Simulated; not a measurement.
Reaction: C2H5Cl (SMILES CCCl) → C2H5 (SMILES [CH2]C, doublet) + Cl (doublet) (the C-Cl bond breaks)
Each species at its own B3LYP-D3(BJ)/def2-TZVP minimum.

Wanted: bond dissociation energy (enthalpy at 298 K, B3LYP-D3(BJ) rigid-rotor harmonic-oscillator terms), in kJ/mol. UHF or UKS for unpaired electrons; spin-orbit terms are left out. CBS(X,Y): correlation extrapolated as X^-3, Hartree-Fock from the larger set. A bracket is a step between two methods taken in the basis named. The functionals are non-relativistic, so their misses hold any scalar relativity. Double hybrids freeze cores in their MP2 part. '+ core + X2C': CCSD(T) terms for core correlation (cc-pwCVTZ, 1s frozen past Ne) and scalar relativity (cc-pVTZ-DK).

CCSD(T)/CBS(cc-pV(T+d)Z,cc-pV(Q+d)Z) + [CCSDT(Q) - CCSD(T)]/cc-pV(D+d)Z + core + X2C gives 359.0 kJ/mol.

Q: What does PBE/def2-TZVPD give here, and how do the other levels compare?

A: PBE gives 358.4 kJ/mol, 0.6 kJ/mol below it. Differences of the others: r2SCAN/def2-TZVPD -20.1; PBE0/def2-TZVPD -11.3; B2PLYP/def2-TZVPD -18.4; CCSD(T)/CBS(cc-pV(T+d)Z,cc-pV(Q+d)Z) + core + X2C -0.3 kJ/mol. Nearer than PBE: CCSD(T)/CBS(cc-pV(T+d)Z,cc-pV(Q+d)Z) + core + X2C.
